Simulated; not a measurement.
The input, for the program:

```yaml
crystal:
  periodic: [false, false, false]
  atoms:
    - {symbol: P, position_ang: [0.000000, -0.041813, 0.000000]}
    - {symbol: H, position_ang: [0.000000, 0.642452, -1.239718]}
    - {symbol: H, position_ang: [0.000000, 0.642452, 1.239718]}
basis:
  gaussian: {orbitals: def2-SVPD}
total_charge: 1
magnetization: {spin_polarized: false, initial_magnetization: 2}
hamiltonian: {xc: {name: PBE}}
correlation: {method: bccd_t, electrons: all}
scf: {lower_state_search: off}
```

```sh
$ dft run in.yaml --threads 1 --pin off --events-out ev --progress --plain --max-ram 2393MiB
```

The program prints:

```
these checks for a lower state are left out or cut short: stability, starts, cluster_reference, orbital_swaps, neighbouring_geometries, increment
377 factors; integrals over basis functions are off by at most 7.4e-4 eV
mean field evaluation 1: about -9301.4562 eV, gradient 1.2e1 eV
mean field evaluation 2: about -9301.4553 eV, gradient 1.2e1 eV
mean field evaluation 4: about -9302.0981 eV, gradient 6.3e-1 eV
mean field evaluation 8: about -9302.1000 eV, gradient 3.9e-3 eV
mean field -9302.09995560 eV, -341.8458681783 hartree, gradient 1.2e-6 eV, S^2 2.000000; 0 other end points of the search recorded, 0 dependent functions left out
reference -9290.24957034 eV, -341.4103745526 hartree; 9, 7 occupied and 31, 33 virtual orbitals, 377 factors
second order -2.73692677 eV of doubles, -0.25345565 eV of singles
cycle   1  -3.37710710 eV  change   -3.9e-1 eV  update   4.2e-2
cycle   2  -3.50288787 eV  change   -1.3e-1 eV  update   1.4e-2
cycle   3  -3.50937225 eV  change   -6.5e-3 eV  update   3.7e-3
cycle   4  -3.51034324 eV  change   -9.7e-4 eV  update   1.3e-3
cycle   5  -3.51000225 eV  change    3.4e-4 eV  update   5.0e-4
cycle   6  -3.50998061 eV  change    2.2e-5 eV  update   1.5e-4
cycle   7  -3.51000860 eV  change   -2.8e-5 eV  update   4.6e-5
cycle   8  -3.51000393 eV  change    4.7e-6 eV  update   1.6e-5
perturbative correction -0.07642093 eV, -0.0028084172 hartree
Total energy: -9293.83599520 eV, -341.5421732351 hartree
Checks for a lower state left out: stability, starts, cluster_reference, orbital_swaps, neighbouring_geometries, increment
```

Ran on 1 thread of Arm Neoverse V2, shared host: 1.3 s wall, 0.14 GiB peak host memory.
